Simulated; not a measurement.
Breaking the O1–O2 bond in H2O2 (SMILES OO) (multiplicity 1 held, fragments rigid). Energies count from the point at 1.450 Å.
Geometry at that point (charge 0, multiplicity 1):
```tsv
atom	x (Å)	y (Å)	z (Å)
O	-0.6156	-0.0579	0.3832
O	0.6156	-0.0543	-0.3836
H	-1.1925	0.4490	-0.2061
H	1.1921	0.4484	0.2096
```

Signs of static correlation in cc-pVDZ, with CASSCF(6,4), from runs.

```
R (Å)  T1 of restricted CCSD  ⟨S²⟩ of UHF  largest double amplitude of restricted CCSD  weight of the CASSCF reference in MRCISD  CASSCF natural occupations
-----  ---------------------  -----------  -------------------------------------------  ----------------------------------------  --------------------------
1.160                  0.007        0.000                                        0.025                                     0.927         2.00 2.00 1.98 0.02
1.305                  0.008        0.000                                        0.045                                     0.926         2.00 2.00 1.96 0.04
1.450                  0.009        0.000                                        0.058                                     0.925         2.00 2.00 1.93 0.07
1.595                  0.012        0.365                                        0.079                                     0.924         2.00 2.00 1.87 0.13
1.741                  0.015        0.689                                        0.188                                     0.925         2.00 2.00 1.79 0.21
1.958                  0.020        0.884                                          [?]                                     0.926         2.00 2.00 1.63 0.37
2.176                  0.025        0.957                                        0.427                                     0.926         2.00 2.00 1.46 0.54
2.538                  0.031        0.997                                          [?]                                     0.927         2.00 2.00 1.25 0.75
2.901                  0.034        1.006                                        0.695                                     0.928         2.00 2.00 1.12 0.88
3.336                  0.032        1.009                                        0.777                                     0.928         2.00 2.00 1.05 0.96
3.916                  0.027        1.009                                        0.827                                     0.928         2.00 2.00 1.01 0.99
4.641                  0.025        1.009                                        0.848                                     0.928         2.00 2.00 1.00 1.00
```

Some entries are withheld; supply them.


- 1.958, largest double amplitude of restricted CCSD: 0.319
- 2.538, largest double amplitude of restricted CCSD: 0.583

Doubts at one or more of the structures used: the program's own flag: passed over end (SC-NEVPT2 on CASSCF(6,4)/cc-pVDZ); active orbitals that take no part (SC-NEVPT2 on CASSCF(6,4)/cc-pVDZ); a restricted determinant that unrestricted orbitals would lower (R-CCSD(T)/cc-pVDZ); other coupled-cluster roots lie near (R-CCSD(T)/cc-pVDZ); a spin-contaminated determinant (U-CCSD(T)/cc-pVDZ); T1 above 0.05 (U-CCSD(T)/cc-pVDZ); the program's own flag: other amplitudes (U-CCSD(T)/cc-pVDZ).
